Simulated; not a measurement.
Input for the program: FCI/6-31G on CH3 (SMILES [CH3]), 2S+1 = 2, a point of a bond scan (R = 1.079 Å).

Input:
```yaml
crystal:
  periodic: [false, false, false]
  atoms:
    - {symbol: C, position_ang: [-0.00000000, -0.00000000, -0.00000000]}
    - {symbol: H, position_ang: [1.06914183, -0.14558749, -0.00231834]}
    - {symbol: H, position_ang: [-0.66064567, -0.85310733, 0.00453146]}
    - {symbol: H, position_ang: [-0.40849616, 0.99869481, -0.00221313]}
basis:
  gaussian:
    orbitals: 6-31G
magnetization: {spin_polarized: false, initial_magnetization: 1}
correlation: {method: fci, electrons: outside_noble_gas}
```

The head of its log:

```
WARN dft: RAYON_NUM_THREADS=1 ignored (pool sized by the plan → 1); use --threads N
Functional definition: HF
integrals: 0.00 GiB planned
339 factors; integrals over basis functions are off by at most 8.9e-8 eV
mean field: 0.04 GiB planned
mean field evaluation 1: about -1075.6691 eV, gradient 1.1e1 eV
mean field evaluation 2: about -1075.6661 eV, gradient 1.1e1 eV
mean field evaluation 4: about -1076.0275 eV, gradient 8.7e-1 eV
mean field evaluation 8: about -1076.0296 eV, gradient 2.2e-7 eV
mean field -1076.02960151 eV, -39.5433584965 hartree, gradient 1.8e-6 eV, S^2 0.750000; 0 other end points of the search recorded, 0 dependent functions left out
mean field evaluation 16: about -1076.1164 eV, gradient 8.7e-2 eV
1 core orbitals not correlated
reference -1076.02960151 eV, -39.5433584965 hartree; 4, 3 occupied and 10, 11 virtual orbitals, 339 factors
```

Question: Give the final energy of this run.

Answer: -39.6415 hartree.
